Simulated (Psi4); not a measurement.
**SiNH4S (SMILES N[SiH2][S]): a chain of runs**

Wanted: a single-point energy (UHF/def2-SVP), then a saddle-point search (UHF/def2-SVP), then vibrational wavenumbers (UHF/def2-SVP), then a reaction path (UHF/def2-SVP) of SiNH4S. 

The calculation is run with Psi4 1.11.

### 1 The molecule

SiNH4S has 7 atoms, charge 0, and is taken as a doublet. As SMILES, `N[SiH2][S]`. Geometry: relaxed at PBE0-D4/def2-TZVP. This is one conformer, not always the lowest.

Bond lengths: N1–Si2 1.724 Å, Si2–S3 2.123 Å, N1–H4 1.009 Å, N1–H5 1.009 Å, Si2–H6 1.483 Å, Si2–H7 1.483 Å. Angles: N1–Si2–S3 104.9°, N1–Si2–H6 108.6°, N1–Si2–H7 108.6°, S3–Si2–H6 112.0°, S3–Si2–H7 112.0°, Si2–N1–H4 119.1°, Si2–N1–H5 119.1°, H6–Si2–H7 110.4°, H4–N1–H5 110.8°.

### 2 A single-point energy at UHF/def2-SVP (density fitting) (run 1)

calc.inp

```
memory 1.6 GB

molecule m {
  0 2
  N     -1.40841288     0.04667624    -1.45433323
  Si     1.23153452    -0.01511781     0.45258941
  S     -0.19690946    -0.34827652     4.18574337
  H     -2.53676835     1.58283460    -1.42371966
  H     -2.43717978    -1.54447316    -1.66333693
  H      2.65789979     2.36877170     0.08465973
  H      2.80548740    -2.21891642    -0.26796316
  units bohr
  symmetry c1
}

set basis def2-SVP
set reference uhf

E, wfn = energy('hf', return_wfn=True)
print_variables()
```

On the command line:

```
$ psi4 -i calc.inp -o calc.out -n 1
```

calc.out, shortened:

```text
[...]
  Running in c1 symmetry.
[...]
  Nuclear repulsion =  143.544420451092378
[...]
  Multiplicity = 2
[...]
  Nalpha       = 21
  Nbeta        = 20
[...]
    Number of basis functions: 70
[...]
   @DF-UHF iter   1:  -742.88772386068160   -6.21867e-01   6.04916e-03 ADIIS/DIIS
[...]
   @DF-UHF iter  10:  -743.00673384941058   -2.54371e-08   3.94100e-07 DIIS
[...]
   @S^2 Observed:                7.576686251E-01
[...]
    Orbital Energies [Eh]
    ---------------------
    Alpha Occupied:
       1A    -91.920300     2A    -68.788577     3A    -15.532657
       4A     -8.958100     5A     -6.659060     6A     -6.641461
       7A     -6.639115     8A     -6.156441     9A     -4.267192
      10A     -4.266706    11A     -4.266585    12A     -1.121764
      13A     -0.963002    14A     -0.707938    15A     -0.657492
      16A     -0.552489    17A     -0.513037    18A     -0.492358
      19A     -0.438826    20A     -0.412816    21A     -0.370931
    Alpha Virtual:
      22A      0.157099    23A      0.192928    24A      0.211049
      25A      0.216455    26A      0.253754    27A      0.268245
[...]
  @DF-UHF Final Energy:  -743.00673384941058
   => Energetics <=
    Nuclear Repulsion Energy =            143.5444204510923782
    One-Electron Energy =               -1313.1117306592354907
    Two-Electron Energy =                 426.5605763587326464
    Total Energy =                       -743.0067338494105798
  UHF NO Occupations:
  HONO-2 :   19  A 1.9997852
  HONO-1 :   20  A 1.9966423
[...]
 Multipole Moments:
 ------------------------------------------------------------------------------------
     Multipole            Electronic (a.u.)      Nuclear  (a.u.)        Total (a.u.)
 ------------------------------------------------------------------------------------
 L = 1.  Multiply by 2.5417464519 to convert [e a0] to [Debye]
 Dipole X            :         -0.2283141            0.0264495           -0.2018646
 Dipole Y            :         -0.3407069            0.3642010            0.0234941
 Dipole Z            :          4.3331659           -4.7196754           -0.3865095
 Magnitude           :                                                    0.4366817
[...]
```

Run time: 1.6 s. Hardware: 1 thread of Intel Xeon 6975P-C (Granite Rapids), shared host; peak memory 0.2 GiB.

### 3 A saddle-point search at UHF/def2-SVP (density fitting, full hess every 0) (run 2)

run.py

```python
import psi4

psi4.set_memory('1600 MB')
psi4.set_num_threads(1)
psi4.set_output_file('output.dat', False)

geom = psi4.geometry("""
0 2
N     -0.745300     0.024700    -0.769600
Si     0.651700    -0.008000     0.239500
S     -0.104200    -0.184300     2.215000
H     -0.829958     0.749903    -1.465668
H     -1.644792    -0.193267    -0.368387
H      1.406500     1.253500     0.044800
H      1.484600    -1.174200    -0.141800
symmetry c1
""")

psi4.set_options({
    'basis': 'def2-SVP',
    'reference': 'uhf',
    'opt_type': 'ts',
    'full_hess_every': 0,
    'geom_maxiter': 40,
})

E = psi4.optimize('scf', molecule=geom)
print(f'total energy {E:.8f} hartree = {E * 27.211386:.5f} eV')
print(geom.to_string(dtype='xyz', units='Angstrom'))
```

On the command line:

```
$ python run.py
```

output.dat:

```text
Psi4 1.11 release

gradient() will perform analytic gradient computation.

   => Loading Basis Set <=

    Name: DEF2-SVP
    Role: ORBITAL
    Keyword: BASIS

         ---------------------------------------------------------
                                   SCF
                              UHF Reference
                        1 Threads,   1525 MiB Core
         ---------------------------------------------------------

  ==> Geometry <==

    Molecular point group: c1
    Full point group: C1

    Geometry (in Angstrom), charge = 0, multiplicity = 2:

       Center              X                  Y                   Z               Mass
    ------------   -----------------  -----------------  -----------------  -----------------
         N           -0.807931173640     0.090476586225    -1.600490979757    14.003074004430
         SI           0.589068826360     0.057776586225    -0.591390979757    27.976926534650
         S           -0.166831173640    -0.118523413775     1.384109020243    31.972071174400
         H           -0.892589173640     0.815679586225    -2.296558979757     1.007825032230
         H           -1.707423173640    -0.127490413775    -1.199277979757     1.007825032230
         H            1.343868826360     1.319276586225    -0.786090979757     1.007825032230
         H            1.421968826360    -1.108423413775    -0.972690979757     1.007825032230

  Running in c1 symmetry.

  Rotational constants: A =      0.54882  B =      0.14089  C =      0.11750 [cm^-1]
  Rotational constants: A =  16453.11280  B =   4223.79230  C =   3522.43954 [MHz]
  Nuclear repulsion =  143.535213665768936

  Charge       = 0
  Multiplicity = 2
  Electrons    = 41
  Nalpha       = 21
  Nbeta        = 20

  ==> Algorithm <==

  SCF Algorithm Type is DF.
  DIIS enabled.
  MOM disabled.
  Fractional occupation disabled.
  Guess Type is SAD.
  Energy threshold   = 1.00e-08
  Density threshold  = 1.00e-08
  Integral threshold = 1.00e-12

  ==> Primary Basis <==

  Basis Set: DEF2-SVP
    Blend: DEF2-SVP
    Number of shells: 34
    Number of basis functions: 70
    Number of Cartesian functions: 73
    Spherical Harmonics?: true
    Max angular momentum: 2

   => Loading Basis Set <=

    Name: (DEF2-SVP AUX)
    Role: JKFIT
    Keyword: DF_BASIS_SCF

  ==> Integral Setup <==

  DFHelper Memory: AOs need 0.017 GiB; user supplied 1.118 GiB.
  SCF_SUBTYPE=INCORE selected. In-core MEM_DF algorithm will be used.
  Using in-core AOs.

  ==> MemDFJK: Density-Fitted J/K Matrices <==

    J tasked:                   Yes
    K tasked:                   Yes
    wK tasked:                   No
    Memory [MiB]:              1144
    Algorithm:                 Core
    Schwarz Cutoff:           1E-12
    Mask sparsity (%):       1.3061
    Fitting Condition:        1E-10

   => Auxiliary Basis Set <=

  Basis Set: (DEF2-SVP AUX)
    Blend: DEF2-UNIVERSAL-JKFIT
    Number of shells: 125
    Number of basis functions: 405
    Number of Cartesian functions: 483
    Spherical Harmonics?: true
    Max angular momentum: 4

  Minimum eigenvalue in the overlap matrix is 1.0518944913E-02.
  Reciprocal condition number of the overlap matrix is 2.2120855922E-03.
    Using symmetric orthogonalization.

  ==> Pre-Iterations <==

  SCF Guess: Superposition of Atomic Densities via on-the-fly atomic UHF (no occupation information).

   -------------------------
    Irrep   Nso     Nmo
   -------------------------
     A         70      70
   -------------------------
    Total      70      70
   -------------------------

  ==> Iterations <==

                           Total Energy        Delta E     RMS |[F,P]|

   @DF-UHF iter SAD:  -742.26918828806163   -7.42269e+02   0.00000e+00
[... 3 lines left out ...]
   @DF-UHF iter   4:  -743.00647090502684   -4.05742e-03   2.04451e-04 ADIIS/DIIS
[... 9 lines left out ...]
   @DF-UHF iter  14:  -743.00732173815788   -1.36938e-04   1.96709e-05 DIIS
[... 9 lines left out ...]
   @DF-UHF iter  24:  -743.00804769838010   -6.87581e-05   3.16758e-05 DIIS
[... 9 lines left out ...]
   @DF-UHF iter  34:  -743.00806630945397   -1.01409e-10   4.49321e-09 DIIS
[... 62 lines left out ...]
    One-Electron Energy =               -1312.9688600096440041
[... 111 lines left out ...]
   @S   Observed:                5.000000000E-01
[... 101 lines left out ...]
    Convergence         =   1.000E-06
[... 414 lines left out ...]
   @DF-UHF iter   0:  -743.01108851323056   -7.43011e+02   1.87880e-03
[... 9 lines left out ...]
   @DF-UHF iter  10:  -743.01157687862394   -7.16865e-05   1.53606e-05 DIIS
[... 9 lines left out ...]
   @DF-UHF iter  20:  -743.01178639324314   -1.16900e-08   5.56091e-07 DIIS
[... 12 lines left out ...]
   @S   Observed:                5.000000000E-01
[... 131 lines left out ...]
	                                 ==> Convergence Check <==
[... 92 lines left out ...]
   @DF-UHF iter   5:  -743.01157420747916   -1.37353e-05   1.75773e-05 DIIS
[... 9 lines left out ...]
   @DF-UHF iter  15:  -743.01160863265693   -1.80330e-08   3.14252e-07 DIIS
[... 12 lines left out ...]
   @S   Observed:                5.000000000E-01
[... 131 lines left out ...]
	                                 ==> Convergence Check <==
[... 92 lines left out ...]
   @DF-UHF iter   5:  -743.01171714412919   -1.72929e-06   5.53318e-06 DIIS
[... 9 lines left out ...]
   @DF-UHF iter  15:  -743.01171816218300   -1.39298e-08   6.54915e-08 DIIS
[... 13 lines left out ...]
    Final Occupation by Irrep:
[... 131 lines left out ...]
	Measures of convergence in internal coordinates in au.
[... 102 lines left out ...]
   @DF-UHF iter   6:  -743.01170672327089   -3.31072e-06   9.59324e-06 DIIS
[... 9 lines left out ...]
   @DF-UHF iter  16:  -743.01177908042780   -1.46189e-08   3.29478e-07 DIIS
[... 13 lines left out ...]
    Final Occupation by Irrep:
[... 131 lines left out ...]
	Measures of convergence in internal coordinates in au.
[... 102 lines left out ...]
   @DF-UHF iter   6:  -743.01159309242314   -5.85025e-06   1.47710e-05 DIIS
[... 9 lines left out ...]
   @DF-UHF iter  16:  -743.01182284789206   -1.16899e-07   3.00868e-06 DIIS
[... 12 lines left out ...]
   @S   Expected:                5.000000000E-01
[... 42 lines left out ...]
 Dipole Z            :          4.2144596           -5.0296099           -0.8151503
[... 181 lines left out ...]
   @DF-UHF iter   4:  -743.01178462349935   -7.39369e-06   1.23832e-05 DIIS
[... 9 lines left out ...]
   @DF-UHF iter  14:  -743.01180553688255   -6.74005e-07   9.00076e-07 DIIS
[... 12 lines left out ...]
   @S   Observed:                5.000000000E-01
[... 131 lines left out ...]
	                                 ==> Convergence Check <==
[... 92 lines left out ...]
   @DF-UHF iter   5:  -743.01176480763093   -1.11541e-06   5.95794e-06 DIIS
[... 9 lines left out ...]
   @DF-UHF iter  15:  -743.01180009125369   -5.13751e-10   1.19097e-07 DIIS
[... 13 lines left out ...]
    Final Occupation by Irrep:
[... 131 lines left out ...]
	Measures of convergence in internal coordinates in au.
[... 91 lines left out ...]
   @DF-UHF iter   6:  -743.01177490267878   -7.99818e-07   5.30956e-06 DIIS
[... 9 lines left out ...]
   @DF-UHF iter  16:  -743.01180338856432   -3.56977e-11   3.06176e-08 DIIS
[... 19 lines left out ...]
  @DF-UHF Final Energy:  -743.01180338858785
[... 129 lines left out ...]
	   Step    Total Energy     Delta E     Max Force     RMS Force      Max Disp      RMS Disp
[... 87 lines left out ...]
   @DF-UHF iter   7:  -743.01180201386762   -5.35863e-09   4.55263e-07 DIIS
[... 12 lines left out ...]
   @Spin Contamination Metric:   7.801439397E-03
[... 19 lines left out ...]
    Total Energy =                       -743.0118022193839806
[... 204 lines left out ...]
   @DF-UHF iter   1:  -743.01180221279310    4.39559e-05   4.20581e-06 DIIS
[... 9 lines left out ...]
   @DF-UHF iter  11:  -743.01180255259146   -6.58800e-08   1.28886e-07 DIIS
[... 53 lines left out ...]
    Final Occupation by Irrep:
[... 6 lines left out ...]
  @DF-UHF Final Energy:  -743.01180256334260

   => Energetics <=

    Nuclear Repulsion Energy =            142.0049429965911827
    One-Electron Energy =               -1309.9395944893531123
    Two-Electron Energy =                 424.9228489294193878
    Total Energy =                       -743.0118025633425987

  UHF NO Occupations:
  HONO-2 :   19  A 1.9997520
  HONO-1 :   20  A 1.9965955
  HONO-0 :   21  A 1.0000000
  LUNO+0 :   22  A 0.0034045
  LUNO+1 :   23  A 0.0002480
  LUNO+2 :   24  A 0.0001323
  LUNO+3 :   25  A 0.0000988

Computation Completed

Properties will be evaluated at   0.000000,   0.000000,   0.000000 [a0]

Properties computed using the SCF density matrix

 Multipole Moments:

 ------------------------------------------------------------------------------------
     Multipole            Electronic (a.u.)      Nuclear  (a.u.)        Total (a.u.)
 ------------------------------------------------------------------------------------

 L = 1.  Multiply by 2.5417464519 to convert [e a0] to [Debye]
 Dipole X            :         -0.3129871            0.0238251           -0.2891620
 Dipole Y            :         -0.7646773            0.9008700            0.1361927
 Dipole Z            :          4.2605014           -5.0711640           -0.8106626
 Magnitude           :                                                    0.8713994

 ------------------------------------------------------------------------------------

	total time  =          1 seconds =       0.02 minutes

         ------------------------------------------------------------
                                   SCF GRAD
         ------------------------------------------------------------

  ==> Geometry <==

    Molecular point group: c1
    Full point group: C1

    Geometry (in Angstrom), charge = 0, multiplicity = 2:

       Center              X                  Y                   Z               Mass
    ------------   -----------------  -----------------  -----------------  -----------------
         N           -0.894562193738     0.251257537215    -1.590188776799    14.003074004430
         SI           0.515994938780     0.127630005206    -0.626201303471    27.976926534650
         S           -0.060107566344    -0.252173190424     1.415889573979    31.972071174400
         H           -0.897045655019     0.429084840476    -2.574542702783     1.007825032230
         H           -1.812517919482     0.153482355263    -1.206319966400     1.007825032230
         H            1.321837650852     1.369421466759    -0.621271064584     1.007825032230
         H            1.400060897345    -0.986120585873    -1.037504172975     1.007825032230

  Nuclear repulsion =  142.004942996591183

   => Auxiliary Basis Set <=

  Basis Set: (DEF2-SVP AUX)
    Blend: DEF2-UNIVERSAL-JKFIT
    Number of shells: 125
    Number of basis functions: 405
    Number of Cartesian functions: 483
    Spherical Harmonics?: true
    Max angular momentum: 4

  -Total Gradient:
     Atom            X                  Y                   Z
    ------   -----------------  -----------------  -----------------
       1       -0.000014014559    -0.000017383242     0.000041249315
       2        0.000021454180    -0.000038969107    -0.000003650292
       3       -0.000018103939     0.000021183032    -0.000028921579
       4        0.000003504444     0.000005280957     0.000008009096
       5       -0.000006590371     0.000005054613    -0.000012519033
       6        0.000010311540     0.000000275762     0.000005894385
       7        0.000003438705     0.000024557985    -0.000010061888

	total time  =          0 seconds =       0.00 minutes

    			-----------------------------------------

    			 OPTKING 3.0: for geometry optimizations

    			        with contributions from

    			-----------------------------------------

	                            ===> Fragment 1 <==

	 Z (Atomic Numbers)          Masses                          Geom
	       7.000000            14.003074         -1.69047755  0.47480793 -3.00502128
	      14.000000            27.976927          0.97508912  0.24118576 -1.18334896
	      16.000000            31.972071         -0.11358684 -0.47653827  2.67564352
	       1.000000             1.007825         -1.69517061  0.81085283 -4.86518061
	       1.000000             1.007825         -3.42516247  0.29003962 -2.27961436
	       1.000000             1.007825          2.49791114  2.58783152 -1.17403216
	       1.000000             1.007825          2.64573165 -1.86349783 -1.96059874

	 - Coordinate -           - BOHR/RAD -       - ANG/DEG -
	 R(1,2)           =         3.237023           1.712959
	 R(1,4)           =         1.890275           1.000291
	 R(1,5)           =         1.889308           0.999779
[... 17 lines of this table left out ...]
	 D(5,1,2,7)       =         2.071036         118.661604

	        --- Internal Coordinate Step in ANG or DEG, aJ/ANG or AJ/DEG ---
	-------------------------------------------------------------------------------
	           Coordinate      Previous         Force          Change          New
	           ----------      --------        ------          ------        ------
	               R(1,2)       1.71296        0.00006       -0.00000       1.71295
	               R(1,4)       1.00029        0.00006        0.00000       1.00029
	               R(1,5)       0.99978       -0.00001        0.00000       0.99978
[... 17 lines of this table left out ...]
	           D(5,1,2,7)     118.66160       -0.00000       -0.01502     118.64658
	-------------------------------------------------------------------------------

	                                 ==> Convergence Check <==

	Measures of convergence in internal coordinates in au.

	Criteria marked as inactive (o), active & met (*), and active & unmet ( ).

	----------------------------------------------------------------------------------------------
	   Step    Total Energy     Delta E     Max Force     RMS Force      Max Disp      RMS Disp
	----------------------------------------------------------------------------------------------
	  Convergence Criteria     1.00e-06 *    3.00e-04 *             o    1.20e-03 *             o
	----------------------------------------------------------------------------------------------
	    11    -743.01180256   -3.44e-07 *    7.41e-05 *    2.32e-05 o    3.63e-03      1.36e-03 o  ~
	----------------------------------------------------------------------------------------------

Next Geometry in Ang
	Fragment 1 (Ang)

	    N  -0.8945672529   0.2520880589  -1.5902230190
	   Si   0.5158577948   0.1279438859  -0.6261168178
	    S  -0.0596197746  -0.2526015077   1.4160505937
	    H  -0.8969576976   0.4273862409  -2.5750307857
	    H  -1.8125103979   0.1540934958  -1.2063766771
	    H   1.3218520791   1.3696090021  -0.6205109771
	    H   1.3996054015  -0.9859367473  -1.0379307301

    Final optimized geometry and variables:
    Molecular point group: c1
    Full point group: C1

    Geometry (in Angstrom), charge = 0, multiplicity = 2:

    N           -0.894562193738     0.251257537215    -1.590188776799
    SI           0.515994938780     0.127630005206    -0.626201303471
    S           -0.060107566344    -0.252173190424     1.415889573979
    H           -0.897045655019     0.429084840476    -2.574542702783
    H           -1.812517919482     0.153482355263    -1.206319966400
    H            1.321837650852     1.369421466759    -0.621271064584
    H            1.400060897345    -0.986120585873    -1.037504172975

[set-up sections that repeat, and orbital energies of the middle runs, are left out above]
```

Standard output:

```text
Warning: used thermodynamics relations inappropriate for low-frequency modes: ['79.7059' '237.8427' '520.2476' '561.6981' '625.4116']
Optimizer: Optimization complete!
total energy -743.01180256 hartree = -20218.38096 eV
7
0 2 H4NSSi
N                    -0.894562193738     0.251257537215    -1.590188776799
Si                    0.515994938780     0.127630005206    -0.626201303471
S                    -0.060107566344    -0.252173190424     1.415889573979
H                    -0.897045655019     0.429084840476    -2.574542702783
H                    -1.812517919482     0.153482355263    -1.206319966400
H                     1.321837650852     1.369421466759    -0.621271064584
H                     1.400060897345    -0.986120585873    -1.037504172975
```

It took 35 s on 1 thread of Intel Xeon 6975P-C (Granite Rapids), shared host; peak memory 0.4 GiB.

Steps, from the record of the run:

```csv
step,energy from the first frame kept (eV),largest force (eV/Å)
0,0.0000,1.0750
1,-0.1012,0.4129
2,-0.0964,0.1998
3,-0.0994,0.1327
4,-0.1010,0.1177
5,-0.1022,0.0682
6,-0.1018,0.0296
7,-0.1016,0.0307
8,-0.1017,0.0079
9,-0.1017,0.0084
10,-0.1017,0.0024
```

After the run. Bond lengths: N1–Si2 1.713 Å, Si2–S3 2.156 Å, N1–H4 1.000 Å, N1–H5 1.000 Å, Si2–H6 1.480 Å, Si2–H7 1.480 Å. Angles: N1–Si2–S3 109.0°, N1–Si2–H6 112.9°, N1–Si2–H7 112.9°, S3–Si2–H6 106.9°, S3–Si2–H7 106.9°, Si2–N1–H4 124.7°, Si2–N1–H5 122.2°, H6–Si2–H7 107.9°, H4–N1–H5 113.1°.

[end of part 1 of 2]
